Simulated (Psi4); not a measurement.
# C2H3O (SMILES C[C]=O): UCAM-B3LYP/aug-cc-pVDZ (sweep point 8)

Aim: the vertical ionisation energy of C2H3O at UCAM-B3LYP/aug-cc-pVDZ (sweep point 8), from 2 runs. The job is set up through a Python script.

The results are computed with Psi4 1.11.

4 further runs of the same task are left out: 4 set aside as unsound or not needed.

## 1. Starting point

C2H3O: 6 atoms, total charge 0, spin state doublet. As SMILES, `C[C]=O`. The coordinates come from a PBE0-D4/def2-TZVP relaxation.

Bond lengths: C1–C2 1.497 Å, C2–O3 1.175 Å, C1–H4 1.091 Å, C1–H5 1.094 Å, C1–H6 1.092 Å. Angles: C1–C2–O3 129.3°, C2–C1–H4 108.7°, C2–C1–H5 111.4°, C2–C1–H6 108.4°, H4–C1–H5 110.6°, H4–C1–H6 107.1°, H5–C1–H6 110.5°.

## 2. A single-point energy at UCAM-B3LYP/aug-cc-pVDZ (sweep point 8)

Contents of c2h3o.py:

```python
import psi4

psi4.set_memory(1600000000)
psi4.set_num_threads(1)
psi4.set_output_file('run.log', False)

mol = psi4.geometry("""
0 2
C     -0.150600     0.360900    -0.246200
C     -0.095300    -0.937800     0.496900
O      0.811800    -1.439800     1.050900
H     -0.929700     0.983800     0.196900
H      0.814100     0.875700    -0.222400
H     -0.450200     0.157100    -1.276100
symmetry c1
""")

psi4.set_options({
    'reference': 'uks',
    'puream': True,
    'scf_type': 'pk',
    'dft_radial_points': 250,
    'dft_spherical_points': 1202,
    'maxiter': 150,
})

e = psi4.energy("cam-b3lyp/aug-cc-pVDZ")
print('E =', round(e, 9))
for k, v in sorted(psi4.core.scalar_variables().items()):
    print(f'{k:45s} {v:18.10f}')
```

Launch:

```
$ python c2h3o.py
```

run.log:

```text
[...]
  Running in c1 symmetry.
[...]
  Nuclear repulsion =   63.255822701475459
[...]
  Multiplicity = 2
[...]
  Nalpha       = 12
  Nbeta        = 11
[...]
    Number of basis functions: 96
[...]
   @UKS iter   1:  -152.94889374150492   -5.35143e-01   6.51279e-03 ADIIS/DIIS
[...]
   @UKS iter   9:  -153.13030708514813   -8.93056e-08   6.06766e-07 DIIS
[...]
   @S^2 Observed:                7.531588302E-01
[...]
    Orbital Energies [Eh]
    ---------------------
    Alpha Occupied:
       1A    -19.271850     2A    -10.362037     3A    -10.294894
       4A     -1.187142     5A     -0.856888     6A     -0.629654
       7A     -0.553411     8A     -0.542834     9A     -0.537772
      10A     -0.465801    11A     -0.465093    12A     -0.265129
    Alpha Virtual:
      13A      0.012049    14A      0.020142    15A      0.037412
      16A      0.038459    17A      0.053542    18A      0.090999
      19A      0.094228    20A      0.107042    21A      0.116671
      22A      0.119140    23A      0.126314    24A      0.175913
      25A      0.182349    26A      0.191301    27A      0.220048
[...]
  @UKS Final Energy:  -153.13030708514813
   => Energetics <=
    Nuclear Repulsion Energy =             63.2558227014754593
    One-Electron Energy =                -332.1623746306418070
    Two-Electron Energy =                 130.6551584800198498
    DFT Exchange-Correlation Energy =     -14.8789136360016041
    Empirical Dispersion Energy =           0.0000000000000000
    VV10 Nonlocal Energy =                  0.0000000000000000
    Total Energy =                       -153.1303070851481323
[...]
 Multipole Moments:
 ------------------------------------------------------------------------------------
     Multipole            Electronic (a.u.)      Nuclear  (a.u.)        Total (a.u.)
 ------------------------------------------------------------------------------------
 L = 1.  Multiply by 2.5417464519 to convert [e a0] to [Debye]
 Dipole X            :          0.8236592           -1.1462802           -0.3226211
 Dipole Y            :         -2.8872872            3.7120173            0.8247301
 Dipole Z            :          1.8670960           -2.4270709           -0.5599749
 Magnitude           :                                                    1.0477767
[...]
```

On the terminal:

```text
E = -153.130307085
CURRENT ENERGY                                   -153.1303070851
CURRENT REFERENCE ENERGY                         -153.1303070851
DD SOLVATION ENERGY                                 0.0000000000
DFT FUNCTIONAL TOTAL ENERGY                      -153.1303070851
DFT TOTAL ENERGY                                 -153.1303070851
DFT VV10 ENERGY                                     0.0000000000
DFT XC ENERGY                                     -14.8789136360
GRID ELECTRONS ALPHA                               12.0000000038
GRID ELECTRONS BETA                                11.0000000038
GRID ELECTRONS TOTAL                               23.0000000076
NUCLEAR REPULSION ENERGY                           63.2558227015
ONE-ELECTRON ENERGY                              -332.1623746306
PCM POLARIZATION ENERGY                             0.0000000000
PE ENERGY                                           0.0000000000
SCF ITERATION ENERGY                             -153.1303070851
SCF ITERATIONS                                      9.0000000000
SCF TOTAL ENERGY                                 -153.1303070851
TWO-ELECTRON ENERGY                               130.6551584800
XC GRID RADIAL POINTS                             250.0000000000
XC GRID SPHERICAL POINTS                         1202.0000000000
XC GRID TOTAL POINTS                          1722469.0000000000
```

Wall time 83 s (1 thread of AMD EPYC 9R14 (Zen 4), shared host); peak memory 1.1 GiB.

## 3. The singlet cation at the same level

Contents of run.py:

```python
import psi4

psi4.set_memory(1600000000)
psi4.set_num_threads(1)
psi4.core.set_output_file('psi4.out', False)

mol = psi4.geometry("""
1 1
C     -0.150600     0.360900    -0.246200
C     -0.095300    -0.937800     0.496900
O      0.811800    -1.439800     1.050900
H     -0.929700     0.983800     0.196900
H      0.814100     0.875700    -0.222400
H     -0.450200     0.157100    -1.276100
symmetry c1
""")

psi4.set_options({
    'basis': 'aug-cc-pVDZ',
    'reference': 'rks',
    'puream': True,
    'scf_type': 'pk',
    'dft_radial_points': 250,
    'dft_spherical_points': 1202,
})

e_tot, wfn = psi4.energy('cam-b3lyp', molecule=mol, return_wfn=True)
print('E =', round(e_tot, 9))
for k, v in sorted(psi4.core.scalar_variables().items()):
    print(f'{k:45s} {v:18.10f}')
```

Launch:

```
$ python run.py
```

psi4.out:

```text
[...]
  Running in c1 symmetry.
[...]
  Nuclear repulsion =   63.255822701475459
[...]
  Multiplicity = 1
[...]
  Nalpha       = 11
  Nbeta        = 11
[...]
    Number of basis functions: 96
[...]
   @RKS iter   1:  -152.65467630903470   -2.40925e-01   6.01868e-03 DIIS/ADIIS
[...]
   @RKS iter   9:  -152.81238537072849   -2.95791e-08   3.37674e-07 DIIS
[...]
    Orbital Energies [Eh]
    ---------------------
    Doubly Occupied:
       1A    -19.641991     2A    -10.742209     3A    -10.575828
       4A     -1.524734     5A     -1.137355     6A     -0.927346
       7A     -0.844290     8A     -0.838555     9A     -0.833588
      10A     -0.743822    11A     -0.738985
[...]
  @RKS Final Energy:  -152.81238537072849
   => Energetics <=
    Nuclear Repulsion Energy =             63.2558227014754593
    One-Electron Energy =                -325.0261434914608571
    Two-Electron Energy =                 123.5872005546715542
    DFT Exchange-Correlation Energy =     -14.6292651354146361
    Empirical Dispersion Energy =           0.0000000000000000
    VV10 Nonlocal Energy =                  0.0000000000000000
    Total Energy =                       -152.8123853707285207
[...]
 Multipole Moments:
 ------------------------------------------------------------------------------------
     Multipole            Electronic (a.u.)      Nuclear  (a.u.)        Total (a.u.)
 ------------------------------------------------------------------------------------
 L = 1.  Multiply by 2.5417464519 to convert [e a0] to [Debye]
 Dipole X            :          0.4876671           -1.1462802           -0.6586131
 Dipole Y            :         -2.9727175            3.7120173            0.7392999
 Dipole Z            :          1.8128458           -2.4270709           -0.6142250
 Magnitude           :                                                    1.1651643
[...]
```

On the terminal:

```text
E = -152.812385371
CURRENT ENERGY                                   -152.8123853707
CURRENT REFERENCE ENERGY                         -152.8123853707
DD SOLVATION ENERGY                                 0.0000000000
DFT FUNCTIONAL TOTAL ENERGY                      -152.8123853707
DFT TOTAL ENERGY                                 -152.8123853707
DFT VV10 ENERGY                                     0.0000000000
DFT XC ENERGY                                     -14.6292651354
GRID ELECTRONS ALPHA                               11.0000000038
GRID ELECTRONS BETA                                11.0000000038
GRID ELECTRONS TOTAL                               22.0000000076
NUCLEAR REPULSION ENERGY                           63.2558227015
ONE-ELECTRON ENERGY                              -325.0261434915
PCM POLARIZATION ENERGY                             0.0000000000
PE ENERGY                                           0.0000000000
SCF ITERATION ENERGY                             -152.8123853707
SCF ITERATIONS                                      9.0000000000
SCF TOTAL ENERGY                                 -152.8123853707
TWO-ELECTRON ENERGY                               123.5872005547
XC GRID RADIAL POINTS                             250.0000000000
XC GRID SPHERICAL POINTS                         1202.0000000000
XC GRID TOTAL POINTS                          1722469.0000000000
```

Wall time 53 s (1 thread of AMD EPYC 9R14 (Zen 4), shared host); peak memory 1.1 GiB.

## 4. What came out

Level: UCAM-B3LYP/aug-cc-pVDZ (sweep point 8).

| quantity | value |
| --- | --- |
| doublet C2H3O: total energy | -153.13031 Eh |
| doublet C2H3O: dipole moment | 2.66 D |
| doublet C2H3O: HOMO energy (highest over α and β) | -7.21 eV |
| doublet C2H3O: LUMO energy (lowest over α and β) | -0.70 eV |
| doublet C2H3O: ⟨S²⟩ | 0.753 |
| singlet cation: total energy | -152.81239 Eh |
| singlet cation: HOMO energy | -20.11 eV |
| singlet cation: LUMO energy | -10.06 eV |
| singlet cation: HOMO–LUMO gap | 10.05 eV |
| vertical ionisation energy (to the singlet cation) | 8.651 eV |

In words: Removing an electron at fixed nuclei costs 8.65 eV (835 kJ/mol). 
